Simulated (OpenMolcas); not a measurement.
**CH4MgO (SMILES [CH3][Mg][OH]): an attempt with OpenMolcas**

Wanted: a short trajectory of CH4MgO.

Program for the calculation: OpenMolcas 26.06.

3 further runs of the same task are left out: 1 that didn't finish, 2 set aside as unsound or not needed.

### Step 1. The molecule

CH4MgO has 7 atoms, charge 0, and is taken as a singlet. As SMILES, `[CH3][Mg][OH]`. The shape comes from GFN2-xTB, which is rough for such elements, and wasn't checked as a minimum. The run starts from this shape.

Bond lengths: C1–Mg2 2.068 Å, Mg2–O3 1.696 Å, C1–H4 1.083 Å, C1–H5 1.084 Å, C1–H6 1.083 Å, O3–H7 0.949 Å. Angles: C1–Mg2–O3 131.3°, Mg2–C1–H4 109.0°, Mg2–C1–H5 110.5°, Mg2–C1–H6 108.0°, Mg2–O3–H7 177.1°, H4–C1–H5 109.9°, H4–C1–H6 109.5°, H5–C1–H6 110.0°.

### Step 2. The run

run.inp reads:

```
&GATEWAY
Coord
7
angstrom
C       -0.997590       0.643510      -0.333450
Mg       0.864330      -0.233060      -0.537820
O        1.799790      -1.139590       0.548190
H       -1.760980      -0.107540      -0.495890
H       -1.117220       1.450670      -1.046420
H       -1.077040       1.026930       0.676130
H        2.288700      -1.640930       1.189260
Basis
cc-pVDZ
Group
NoSym
RICD
>>> EXPORT MOLCAS_MAXITER=20
>>> Do While
&SEWARD
&SCF
Spin
2
PrOrbitals
1 1
&ALASKA
&DYNAMIX
VelVer
DT
41.3
Velo
3
Ther
2
Temp
500
>>> EndDo
```

Started as:

```console
export MOLCAS_MEM=1860
pymolcas run.inp > run.log
```

The program printed:

```text
--- Start Module: gateway ---

                                              &GATEWAY

                       available to each process: 1.9 GB of memory, 1 thread

++    Symmetry information:
      ---------------------

                    Character Table for C1

                             E
                    a        1  x, y, xy, Rz, z, xz, Ry, yz, Rx, I
--

++    Basis set information:
      ----------------------

      Basis set label: C.CC-PVDZ.........

      Electronic valence basis set:
      ------------------
      Associated Effective Charge   6.000000 au
      Associated Actual Charge      6.000000 au
      Nuclear Model: Point charge

      Shell  nPrim  nBasis  Cartesian Spherical Contaminant
         s       9       3        X
         p       4       2        X
         d       1       1                 X

      Basis set label: MG.CC-PVDZ.........

      Electronic valence basis set:
      ------------------
      Associated Effective Charge  12.000000 au
      Associated Actual Charge     12.000000 au
      Nuclear Model: Point charge

      Shell  nPrim  nBasis  Cartesian Spherical Contaminant
         s      12       4        X
         p       8       3        X
         d       1       1                 X

      Basis set label: O.CC-PVDZ.........

[... 87 lines left out ...]
--- Start Module: seward ---

                                              &SEWARD

                       available to each process: 1.9 GB of memory, 1 thread

               SEWARD will generate:
                  Multipole Moment integrals up to order  2
                  Kinetic Energy integrals
                  Nuclear Attraction integrals (point charge)
                  One-Electron Hamiltonian integrals
                  Velocity integrals
                  Orbital angular momentum around (  1.2101  -0.5182  -0.2634 )
                  Velocity quadrupole around (  1.2101  -0.5182  -0.2634 )
                  RI decomposed two-electron repulsion integrals stored Cholesky style
                   - acCD auxiliary basis
                   - CD Threshold:   1.00E-04

                   Integrals are discarded if absolute value <: 1.00E-14
                   Integral cutoff threshold is set to       <: 1.00E-16

            Nuclear Potential Energy             83.92885652 au

      Basis set specifications :
      Symmetry species         a
      Basis functions           66

--- Stop Module: seward /rc=_RC_ALL_IS_WELL_ ---

--- Start Module: scf ---

                                                &SCF

                       available to each process: 1.9 GB of memory, 1 thread

 ###############################################################################
 ###    ERROR: Input error!                                                  ###
 ###    zSpin inconsistent with number of electrons                          ###
 ###############################################################################

--- Stop Module: scf /rc=-6 ---

>>> END DO

.########################.
.# Non-zero return code #.
.########################.

    Timing: Wall=1.17 User=0.91 System=0.14
```

Wall time 1.4 s (1 thread of Arm Neoverse V1, shared host).

### Step 3. Reading the log

The program broke off before the end.

Cause: the electron count doesn't fit the spin or reference typed: an even count needs an odd multiplicity, an odd count an even one.
